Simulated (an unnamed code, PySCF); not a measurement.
Isomers of C4H8. Gas-phase values, no solvent. One relaxed conformer stands for each flexible species; it need not be the lowest. Strings in code marks are SMILES.

Quantity: vertical ionisation energy (energy after one electron is removed minus that of the parent at the parent's geometry), in eV.

Level 1: CAM-B3LYP-D3(BJ)/def2-TZVP (PySCF)
Level 2: PBE-D3(BJ)/def2-TZVP // CAM-B3LYP-D3(BJ)/def2-TZVP (PySCF)
Level 3: frozen-core MP2/cc-pVTZ // CAM-B3LYP-D3(BJ)/def2-TZVP (unnamed code)
Level 4: minus the HOMO energy of TPSSh-D3(BJ)/def2-TZVP // CAM-B3LYP-D3(BJ)/def2-TZVP (PySCF)

```
species                         level 1  level 2  level 3  level 4
------------------------------  -------  -------  -------  -------
`C/C=C\C`                          9.18     9.06     9.51     6.29
`C=CCC` (C–C–C–C torsion 120°)     9.72     9.60     9.99     6.72
`C/C=C/C`                          9.18     9.04     9.52     6.29
```
